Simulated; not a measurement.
Input (SVWN5/def2-TZVPD):

Input:
```yaml
crystal:
  periodic: [false, false, false]
  atoms:
    - {symbol: B, position_ang: [-0.09204277, 0.13541101, 0.33572135]}
    - {symbol: F, position_ang: [-1.10489359, -0.74593739, -0.07901131]}
    - {symbol: F, position_ang: [0.02219153, 1.21225224, -0.55982789]}
    - {symbol: F, position_ang: [1.13383693, -0.54154318, 0.45232733]}
basis:
  gaussian:
    orbitals: def2-TZVPD
hamiltonian:
  xc: {name: SVWN5}
total_charge: -1
magnetization: {spin_polarized: true, initial_magnetization: 1}
output: {forces: true}
```

Output:

```
WARN dft: RAYON_NUM_THREADS=1 ignored (pool sized by the plan → 1); use --threads N
Functional definition: SVWN5
integrals: 0.05 GiB planned
756 factors; their error is unknown
mean field: 0.56 GiB planned
mean field evaluation 1: about -8775.7303 eV, gradient 1.6e1 eV
mean field evaluation 2: about -8774.2885 eV, gradient 3.0e1 eV
mean field evaluation 4: about -8776.5691 eV, gradient 1.3e0 eV
mean field evaluation 8: about -8776.5745 eV, gradient 1.5e-2 eV
mean field evaluation 16: about -8774.1089 eV, gradient 7.0e0 eV
mean field -8776.57449468 eV, -322.5331637036 hartree, gradient 3.6e-5 eV, S^2 0.751231; 0 other end points of the search recorded, 0 dependent functions left out
the calculation of the forces begins
reference -8776.57452979 eV, -322.5331649939 hartree; 17, 16 occupied and 140, 141 virtual orbitals, 756 factors
Total energy: -8776.57452979 eV, -322.5331649939 hartree
Atom 0 at    -0.092043     0.135411     0.335721 Å, force     0.301440    -0.443374    -1.099318 eV/Å
Atom 1 at    -1.104894    -0.745937    -0.079011 Å, force     0.446365     0.499141     0.374637 eV/Å
Atom 2 at     0.022192     1.212252    -0.559828 Å, force    -0.103000    -0.455275     0.608998 eV/Å
Atom 3 at     1.133837    -0.541543     0.452327 Å, force    -0.644805     0.399508     0.115683 eV/Å
Dipole moment:     0.095905    -0.141094    -0.349810 e Å
```
